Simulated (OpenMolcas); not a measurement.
**One shape, several levels: quartet CH3**

Aim: a comparison of 6 runs (UHF/3-21G, U-r2SCAN/3-21G, UM06-2X/3-21G, USVWN5/3-21G, ROMP2/3-21G, ROCCSD(T)/3-21G) of quartet CH3. 

The results are computed with OpenMolcas 26.06.

### Step 1. The structure to begin with

CH3 has 4 atoms, charge 0, and is taken as a quartet. SMILES of the parent species: `[CH3]`. The coordinates come from a PBE0-D4/def2-TZVP relaxation. That shape belongs to the parent species and isn't relaxed for this state.

Bond lengths: C1–H2 1.080 Å, C1–H3 1.080 Å, C1–H4 1.080 Å. Angles: H2–C1–H3 120.0°, H2–C1–H4 120.0°, H3–C1–H4 120.0°.

### Step 2. A single-point energy at UHF/3-21G (run 1)

mol.inp reads:

```
&GATEWAY
  BasLib=$CurrDir
  Coord
  4
  bohr
  C      0.00000000     0.00000000     0.00000000
  H      0.17234302     1.70434399     1.10964718
  H     -1.66900611    -0.31671810    -1.13137903
  H      1.49666309    -1.38762589     0.02154288
  Basis=3-21G
  Group=NoSym

&SEWARD

&SCF
  UHF
  Spin=4
  Thresholds=1e-10 1e-07 1e-07 1e-05
  PrOrbitals=1 1
```

The basis set 3-21G is read from a file made from the Basis Set Exchange's data (not shown).

Started as:

```sh
$ export MOLCAS_MEM=1860
$ pymolcas mol.inp > mol.log
```

The log of the run:

```text
--- Start Module: gateway ---
[...]
--- Stop Module: gateway /rc=_RC_ALL_IS_WELL_ ---
--- Start Module: seward ---
[...]
      Basis functions           15
--- Stop Module: seward /rc=_RC_ALL_IS_WELL_ ---
--- Start Module: scf ---
[...]
       Convergence after  34 Iterations
[...]
::    Total SCF energy                                -38.9039912034
[...]
      Total spin, S                                     1.5021797934
[...]
      Total electronic charge=    9.000000
      Total            charge=   -0.000000
[...]
      Dipole Moment (debye):
      Origin of the operator (angstrom)=    0.0000   -0.0000   -0.0000
                   X=  1.7915E+00               Y=  3.3997E-01               Z=  1.2143E+00           Total=  2.1908E+00
      Quadrupole Moment (debye*angstrom):
[...]
--- Stop Module: scf /rc=_RC_ALL_IS_WELL_ ---
[...]
```

Run time: 1.8 s. Hardware: 1 thread of Arm Neoverse V2, shared host; peak memory 0.37 GiB.

### Step 3. The energy at U-r2SCAN/3-21G (run 2)

mol.input reads:

```
&GATEWAY
 BasLib
 $CurrDir
 Coord
 4
 bohr
 C      0.00000000     0.00000000     0.00000000
 H      0.17234302     1.70434399     1.10964718
 H     -1.66900611    -0.31671810    -1.13137903
 H      1.49666309    -1.38762589     0.02154288
 Basis
 3-21G
 Group
 NoSym

&SEWARD
 GridInput
 Grid=UltraFine
 End of Grid

&SCF
 UHF
 Spin
 4
 KSDFT
 2
 1.0 MGGA_X_R2SCAN
 1.0 MGGA_C_R2SCAN
 Thresholds
 1e-10 1e-07 1e-07 1e-05
 PrOrbitals
 1 1
```

The basis set 3-21G is read from a file made from the Basis Set Exchange's data (not shown).

Started as:

```sh
$ export MOLCAS_MEM=1860
$ pymolcas mol.input > mol.log
```

The log of the run:

```text
--- Start Module: gateway ---
[...]
--- Stop Module: gateway /rc=_RC_ALL_IS_WELL_ ---
--- Start Module: seward ---
[...]
      Basis functions           15
--- Stop Module: seward /rc=_RC_ALL_IS_WELL_ ---
--- Start Module: scf ---
[...]
       Convergence after  27 Iterations
[...]
::    Total KS-DFT energy                             -39.1409510934
[...]
      Total spin, S                                     1.5008528519
[...]
      Total electronic charge=    9.000000
      Total            charge=   -0.000000
[...]
      Dipole Moment (debye):
      Origin of the operator (angstrom)=    0.0000   -0.0000   -0.0000
                   X= -8.1956E-01               Y=  7.5952E-01               Z= -1.2033E-02           Total=  1.1175E+00
      Quadrupole Moment (debye*angstrom):
[...]
--- Stop Module: scf /rc=_RC_ALL_IS_WELL_ ---
[...]
```

Run time: 11 s. Hardware: 1 thread of Arm Neoverse V2, shared host; peak memory 0.37 GiB.

Runs 3 to 5 aren't shown in full; the table further down has their settings and results.

### Step 4. The energy at ROCCSD(T)/3-21G (run 6)

mol.inp reads:

```
&GATEWAY
BasLib = $CurrDir
Coord
4
bohr
C      0.00000000     0.00000000     0.00000000
H      0.17234302     1.70434399     1.10964718
H     -1.66900611    -0.31671810    -1.13137903
H      1.49666309    -1.38762589     0.02154288
Basis = 3-21G
Group = NoSym
&SEWARD
&SCF
UHF
Spin = 4
Thresholds = 1e-10 1e-07 1e-07 1e-05
PrOrbitals = 1 1
&RASSCF
FileOrb = $Project.UnaOrb
Spin = 4
Nactel = 3 0 0
Inactive = 3
Ras2 = 3
OutOrbitals = Canonical
OrbListing = Nothing
&MOTRA
JobIph
Frozen = 1
&CCSDT
CCT
Triples = 3
Iterations = 80
Accuracy = 1e-08
Extrapolation = 5 4
```

The basis set 3-21G is read from a file made from the Basis Set Exchange's data (not shown).

Started as:

```sh
$ export MOLCAS_MEM=1860
$ pymolcas mol.inp > mol.log
```

The log of the run:

```text
--- Start Module: gateway ---
[...]
--- Stop Module: gateway /rc=_RC_ALL_IS_WELL_ ---
[...]
      Basis functions           15
[...]
       Convergence after  34 Iterations
[...]
::    Total SCF energy                                -38.9039912034
[...]
      Total spin, S                                     1.5021797934
[...]
      Number of active orbitals                  3
[...]
      Spin quantum number                      1.5
[...]
      Active orbitals                            3
[...]
      Number of CSFs                             1
[...]
      Number of root(s) required                 1
[...]
      Convergence after 11 iterations
[...]
      printout of CI-coefficients larger than  0.05 for root  1
      energy=     -38.901029
      conf/sym  111     Coeff  Weight
             1  uuu   1.00000 1.00000
      Natural orbitals and occupation numbers for root  1
      sym 1:   1.000000   1.000000   1.000000
      ************************************************************************************************************************
      *                                                    Final results                                                     *
[...]
::    RASSCF root number  1 Total energy:    -38.90102871
[...]
      Total electronic charge=    9.000000
      Total            charge=   -0.000000
[...]
      Dipole Moment (debye):
      Origin of the operator (angstrom)=    0.0000   -0.0000   -0.0000
                   X=  1.7329E+00               Y=  3.2886E-01               Z=  1.1746E+00           Total=  2.1191E+00
      Quadrupole Moment (debye*angstrom):
[...]
--- Start Module: motra ---
[...]
      *** WARNING: Default frozen orbitals is overwritten by user input.
      *** Default values:   1
[...]
--- Stop Module: motra /rc=_RC_ALL_IS_WELL_ ---
--- Start Module: ccsdt ---
[...]
      Convergence after                    21  Iterations
      Total energy (diff) :     -38.98197049       0.00000001
[...]
 METHOD                       : CCSD+T(CCSD)+<T3(1)WT1>+<T3(1)UT2> = CCSD(T)
[...]
       CCSD     =       -38.9819704886307
[...]
--- Stop Module: ccsdt /rc=_RC_ALL_IS_WELL_ ---
[...]
```

Wall time 2.5 s (1 thread of Arm Neoverse V2, shared host); peak memory 0.37 GiB.

### Step 5. All runs side by side

```csv
run,level,integration grid,frozen core orbitals,energy (Eh),dipole moment (D),⟨S²⟩,wall time
1,UHF/3-21G,–,–,-38.903991,2.19,3.759,1.8 s
2,U-r2SCAN/3-21G,UltraFine,–,-39.140951,1.12,3.753,11 s
3,UM06-2X/3-21G,UltraFine,–,-39.123791,1.44,3.753,11 s
4,USVWN5/3-21G,UltraFine,–,-38.758936,0.86,3.752,5.7 s
5,ROMP2/3-21G,–,1,-38.967661,–,–,2.5 s
6,ROCCSD(T)/3-21G,–,1,-38.983955,–,–,2.5 s
```

### Step 6. Summary of results

| quantity | value |
| --- | --- |
| run 6: total energy | -38.98396 Eh |
| run 6: (T) correction | -1.98 mEh |

In words: Over runs 1, 2, 3, 4 the dipole moment (its size) runs from 0.86 D (USVWN5/3-21G) to 2.19 D (UHF/3-21G). Totals of different functionals can't be ranked against each other. All runs together took 34 s, the longest 11 s.
